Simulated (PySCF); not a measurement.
The dipole of trifluoroethylene, `FC=C(F)F` from its density and from atomic charges.

Coordinates (PBE0-D3(BJ)/def2-SVP, Å) and charges (e) from the PBE0/pcSseg-1 density (PySCF):

| atom | x | y | z | Mulliken | IAO | Hirshfeld | ESP-fitted |
| --- | --- | --- | --- | --- | --- | --- | --- |
| F1 | 0.991 | 1.461 | 0.147 | -0.2593 | -0.2516 | -0.0802 | -0.0818 |
| C2 | 0.672 | 0.175 | 0.067 | +0.1034 | +0.0296 | -0.0131 | -0.2387 |
| C3 | -0.593 | -0.214 | -0.062 | +0.4790 | +0.5119 | +0.1467 | +0.3657 |
| F4 | -1.622 | 0.589 | -0.123 | -0.2238 | -0.2283 | -0.0591 | -0.1063 |
| F5 | -0.942 | -1.474 | -0.141 | -0.2313 | -0.2354 | -0.0603 | -0.1465 |
| H6 | 1.495 | -0.538 | 0.113 | +0.1320 | +0.1738 | +0.0659 | +0.2075 |

Question: Compute μ = Σ q r for each scheme (1 e·Å = 4.803 D) and compare with the dipole of the full density.

Answer: The full density gives (0.78, -0.97, 0.03) D, 1.25 D in size; dipole vectors point from the negative to the positive end.

| scheme | μx | μy | μz | size (D) | share of the full size (%) | angle to the full dipole (°) |
| --- | --- | --- | --- | --- | --- | --- |
| Mulliken | 1.47 | -1.56 | 0.07 | 2.15 | 172 | 5 |
| IAO | 1.53 | -1.69 | 0.07 | 2.28 | 183 | 3 |
| Hirshfeld | 0.36 | -0.64 | 0.01 | 0.73 | 59 | 9 |
| ESP-fitted | 0.78 | -0.95 | 0.03 | 1.23 | 99 | 1 |

Question: Which set comes closest?

Answer: Length of the difference vector: ESP-fitted 0.02 D, Hirshfeld 0.53 D, Mulliken 0.91 D, IAO 1.04 D. Closest: ESP-fitted. The schemes that divide the density aren't constrained to reproduce the dipole.

Question: What is left for the Hirshfeld atoms' own dipoles?

Answer: The shares of the density sum to the whole, so what Σ q r misses lies in dipoles about the nuclei. The atomic dipoles sum to (0.78, -0.97, 0.03) − (0.36, -0.64, 0.01) = (0.42, -0.33, 0.02) D, 0.53 D in size.

Question: With the origin at the mean of the coordinates, (0.000, 0.000, 0.000) Å, which are the largest single terms, by size, of the Mulliken dipole along the direction of the full one?

Answer: F4 +1.59, H6 +0.86, F1 +0.65, F5 -0.62, C3 -0.47 D; all 6 atoms together +2.14 D. The single terms depend on the origin, their sum doesn't.

Question: Give the size of the full dipole in other units.

Answer: 1.25 D = 0.490 au = 0.259 e·Å = 4.15 × 10⁻³⁰ C·m.

Isolated species at its PBE0-D3(BJ)/def2-SVP geometry, gas phase.

Cost: the PBE0/pcSseg-1 NMR shielding run behind this (6 atoms in its input) took 6.8 s (wall time) on one thread (processor not recorded).
